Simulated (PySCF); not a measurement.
Method: core-valence-separated Tamm–Dancoff BHandHLYP/aug-pcX-1 (pcseg-1 on H) in PySCF, non-relativistic, gas phase, PBE0-D3(BJ)/def2-SVP geometry. No empirical shift is added; at this level the pattern usually sits a few eV under experiment.

Main lines of an unknown, eV (oscillator strength): C K: 283.5 (0.050), 286.2 (0.017), 286.8 (0.041), 286.9 (0.084), 287.1 (0.011); F K: 684.8 (0.027), 686.5 (0.005), 686.8 (0.011), 686.8 (0.012), 687.1 (0.019). Listed: the first five lines at most of each edge with a tenth or more of its strongest line's intensity; roots within 0.03 eV on the same or equivalent atoms are summed. Only the lowest roots were sought, and the top ones are left out.

Task: Which candidate gives them?
A. `C=C(F)C(F)F`
B. `FCC=C(F)F`
C. `F/C=C/C(F)F`
D. `F/C=C\C(F)F`

Result: B. 

- `FCC=C(F)F`: C K: 283.5 (0.050), 286.2 (0.017), 286.8 (0.041), 286.9 (0.084), 287.1 (0.011); F K: 684.8 (0.027), 686.5 (0.005), 686.8 (0.011), 686.8 (0.012), 687.1 (0.019). First C line listed at 283.5 eV, hole on the alkene CH carbon (1s→π*); first F line listed at 684.8 eV, hole on the alkyl fluorine.
- `F/C=C/C(F)F`: C K: 283.0 (0.053), 284.6 (0.073), 286.2 (0.022), 288.0 (0.047), 289.2 (0.015); F K: 685.7 (0.024), 685.8 (0.011), 686.3 (0.023), 686.6 (0.021), 687.1 (0.006). First C line listed at 283.0 eV, hole on the alkene CH carbon (1s→π*); first F line listed at 685.7 eV, hole on the fluorine of a CF2 group.
- `F/C=C\C(F)F`: C K: 282.9 (0.054), 284.6 (0.073), 286.2 (0.019), 287.9 (0.046), 288.7 (0.047); F K: 685.7 (0.045), 685.9 (0.011), 686.5 (0.021), 687.5 (0.029), 687.9 (0.013). First C line listed at 282.9 eV, hole on the alkene CH carbon (1s→π*); first F line listed at 685.7 eV, hole on the fluorine of a CF2 group.
- `C=C(F)C(F)F`: C K: 282.6 (0.057), 284.7 (0.064), 286.3 (0.009), 286.7 (0.028), 287.8 (0.008); F K: 685.6 (0.025), 685.7 (0.024), 685.8 (0.010), 686.4 (0.027), 687.7 (0.012). First C line listed at 282.6 eV, hole on the terminal =CH2 carbon (1s→π*); first F line listed at 685.6 eV, hole on the fluorine of a CF2 group.

One conformer each; other structures than these candidates weren't tested.

The values belong to the conformer `[F:1][CH2:2][CH:3]=[C:4]([F:5])[F:6]`: F1–C2–C3–C4 113°.

Timing: 4 timed runs behind this (inputs of 9 atoms) took 14 to 23 s of wall time each, on one thread of Arm Neoverse N1 or Arm Neoverse V1. The hosts were shared with other jobs.
